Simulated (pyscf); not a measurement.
Thermochemistry of product channels of `[AlH2][Cl]` + `[CH2]=[CH2]` on the singlet surface, in kcal/mol, from CCSD(T)/def2-TZVPP + ΔMP2(QZVPP) energies (ideal gas, 1 atm, RRHO with modes under 100 cm⁻¹ raised to 100, one conformer, R ln 2 for chiral ones without a mode under 150 cm⁻¹). Single points on ωB97X-D3(BJ)/def2-SVP structures (PySCF, gas phase). In the conformer taken for `[AlH2][CH2][CH2][Cl]`, the chlorine on carbon also binds to aluminium, closing a four-membered ring. MP2 and CC: frozen core, UHF for open shells. ΔMP2 is the change of the MP2 total energy from the triple- to the quadruple-zeta basis.

```tsv
products	ΔE	ΔH(298 K)	ΔG(298 K)	ΔG(1200 K)
`[AlH2][CH2][CH2][Cl]`	…	+18.1	+28.9	+59.7
`[Al][Cl]` [singlet] + `[CH3][CH3]`	-22.6	-16.6	-15.4	-10.3
`[CH3][CH2][AlH][Cl]`	-32.6	-28.6	-18.7	…
```

Question: Some entries are withheld; supply them.

Answer: 
- `[AlH2][CH2][CH2][Cl]`, ΔE: +16.4
- `[CH3][CH2][AlH][Cl]`, ΔG(1200 K): +9.8

The channel to H₃C–CH₂–AlH–Cl turns unfavourable between 298 and 1200 K (ΔG from -18.7 kcal/mol to +9.8 kcal/mol).

These are energies of the channels, which say nothing of barriers. The CCSD(T) − MP2 part came from the unnamed code, without density fitting, on the same reference.
